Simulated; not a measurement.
Tetradymite Bi2Se3: Voigt–Reuss–Hill bulk modulus by level of theory

No measured bulk modulus is used here. LDA and r²SCAN are taken at the measured cell, the other levels at their own equilibrium cells.

| level (code) | value (GPa) | cell (Å³/atom) |
|---|---|---|
| LDA | [?] | 28.38 |
| PBE | 11.8 | 31.88 |
| PBEsol | 32.7 | 28.17 |
| PBEsol+SOC | 38.9 | 27.88 |
| PBE-D3(BJ) | [?] | 28.22 |
| r²SCAN | 44.0 | 28.38 |
| r²SCAN+rVV10 | 34.1 | 29.04 |

### Question
Fill in the missing entries.

### Answer

- LDA, value (GPa): 26.1
- PBE-D3(BJ), value (GPa): 38.3

Density-functional levels without +SOC have no spin–orbit coupling. PBE, PBEsol, PBEsol+SOC: the cell comes from a level without a dispersion term, which matters for the spacing of layers, chains or molecules. PBE-D3(BJ): the dispersion coefficients are held fixed in the derivatives. Values are at the level's own equilibrium cell; LDA at the measured cell; r²SCAN at the measured cell. Cutoffs differ between the levels. The program's density-functional and Hartree–Fock values are scalar-relativistic unless marked +SOC, with PAW data made under PBE.
